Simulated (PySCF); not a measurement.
## TDDFT excited states: C3H5N

Propargylamine, C₃H₅N.
SMILES: `C(N)C#C`

Computed, not measured: TDDFT CAM-B3LYP/def2-SVPD, vertical, gas phase, core orbitals frozen in the response in PySCF 2.14.0, density-fitted response routines. One conformer (not necessarily the lowest) at the PBE0-D3(BJ)/def2-SVP geometry, without solvent, vibrations or thermal averaging. Torsions of this conformer, `[CH:1]#[C:2][CH2:3][NH2:4]`: H–N4–C3–C2 58°, H–N4–C3–C2 -58°.

Task: List the vertical singlet excitations with oscillator strengths and describe the spectrum.

Result: 

| state | E (eV) | E (hartree) | f | \|μ\| (D) | symmetry | main configurations (H = HOMO, L = LUMO) |
| --- | --- | --- | --- | --- | --- | --- |
| S1 | 6.38 | 0.2345 | 0.0000 | 0.00 | – | H-1→L+1 (43%), H-1→L (25%), H-1→L+4 (10%) |
| S2 | 6.51 | 0.2391 | 0.041 | 1.29 | A′ | H→L (72%), H-1→L+2 (11%), H→L+1 (10%) |
| S3 | 6.77 | 0.2488 | 0.0002 | 0.08 | – | H→L+2 (48%), H-2→L+2 (37%) |
| S4 | 6.83 | 0.2511 | 0.0067 | 0.51 | A′ | H-1→L+2 (33%), H-2→L+1 (17%), H-2→L (13%) |
| S5 | 7.45 | 0.2738 | 0.034 | 1.10 | A″ | H-1→L (65%), H-1→L+1 (31%) |
| S6 | 7.58 | 0.2785 | 0.033 | 1.08 | A′ | H-2→L (46%), H→L+1 (42%) |
| S7 | 8.05 | 0.2957 | 0.0060 | 0.44 | A′ | H→L+3 (40%), H→L+4 (36%), H-2→L (9%) |
| S8 | 8.13 | 0.2988 | 0.0004 | 0.12 | – | H-2→L+2 (52%), H→L+2 (44%) |
| S9 | 8.14 | 0.2991 | 0.091 | 1.72 | A′ | H-2→L+1 (30%), H→L+4 (30%), H→L+1 (14%) |
| S10 | 8.37 | 0.3076 | 0.0059 | 0.43 | A″ | H→L+5 (88%) |

Triplets (Tamm–Dancoff): T1 5.29 eV, H-1→L+2 (32%), H-2→L+1 (17%), H→L+1 (15%); T2 5.78 eV, H-1→L+1 (35%), H-1→L (16%), H-2→L+2 (16%); T3 5.80 eV, H-1→L+2 (58%), H→L+1 (10%), H→L (10%); T4 6.34 eV, H→L (60%), H-2→L (12%), H→L+4 (12%).

The lowest singlet comes at 194 nm (616 kJ/mol) in the vacuum ultraviolet; it is dark (f under 0.0005); its leading configuration is HOMO-1→LUMO+1 (43%). The most intense listed level is S9 at 8.14 eV (152 nm, f = 0.091), 1.76 eV above S1. S8/S9 lie within about 0.01 eV of each other. Löwdin shares by element: HOMO nitrogen 56%, carbon 33%; LUMO carbon 57%, nitrogen 11% (atoms not listed hold the other 32%). Weighted by f, the mean energy of these states is 7.60 eV. The oscillator strengths of these states sum to 0.219; summed over the whole spectrum of an exact calculation they would give the number of electrons, 30 (Thomas–Reiche–Kuhn). Of the 10 states listed, 4 reach f = 0.01 and 3 stay under 0.0005. The vertical ionisation energy (ΔSCF) is 9.83 eV, 1.46 eV above S10. Symmetry labels in Cs follow from the direction of the transition dipole and are given only for states with f of 0.002 or more. Only the lowest 10 singlets were computed, as vertical energies without vibronic structure.

Run time: the TDDFT CAM-B3LYP/def2-SVPD run behind this (9 atoms in its input) took 37 s of wall time on one thread (processor not recorded).
